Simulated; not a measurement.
C5H7F, SMILES `CC1=C(F)CC1`. The species carries charge 0 and has multiplicity 1. Geometry: relaxed with PBE0-D4/def2-TZVP.

```xyz
13

C    -1.127    1.446   -0.536
C    -0.331    0.279   -0.107
C    -0.571   -0.961    0.308
F    -1.693   -1.647    0.503
C     0.837   -1.397    0.509
C     1.164    0.050    0.025
H    -0.933    2.312    0.106
H    -2.195    1.229   -0.501
H    -0.871    1.744   -1.558
H     1.194   -2.194   -0.149
H     1.133   -1.617    1.538
H     1.667    0.667    0.774
H     1.728    0.090   -0.911
```

Question: What is the dipole moment at ωB97M-V/def2-TZVPP? (Best estimate.)

Answer: The calculation gave: 1.51 D, with components (1.14, 0.96, -0.29) D in this frame, pointing from negative to positive charge.

Question: And with PBE, r2SCAN, B3LYP? (Estimate.)

Answer: Computed: PBE 1.40 D, r2SCAN 1.47 D, B3LYP 1.53 D.

Question: Give the Mulliken charges with ωB97M-V, r2SCAN, B3LYP in def2-TZVPP. (Best estimate.)

Answer: the program gave:
```
atom  ωB97M-V  r2SCAN  B3LYP
  C1    -0.29   -0.14  -0.24
  C2    -0.04   -0.15  -0.11
  C3     0.17    0.24   0.23
  F4    -0.20   -0.21  -0.21
  C5    -0.18   -0.07  -0.15
  C6    -0.18    0.00  -0.09
  H7     0.11    0.05   0.09
  H8     0.11    0.06   0.09
  H9     0.11    0.05   0.09
 H10     0.10    0.04   0.08
 H11     0.10    0.04   0.08
 H12     0.10    0.04   0.07
 H13     0.10    0.04   0.07
```

B3LYP here is the variant with VWN-RPA as its local correlation; programs differ in this.

Wall times of runs on this molecule (13 atoms): PBE0-D4/def2-TZVPP single point, 3.1 s; B97M-V/def2-TZVPP single point, 4.4 s; wB97M-V/def2-TZVPP single point, 13 s; PBE0-D4/def2-TZVP relaxation, 76 s; PBE0-D4/def2-TZVP vibrational analysis, 2 min. They ran on 4 threads of Arm Neoverse V1 (where recorded). Some hosts were shared, so the times are rough. The program was a development build.
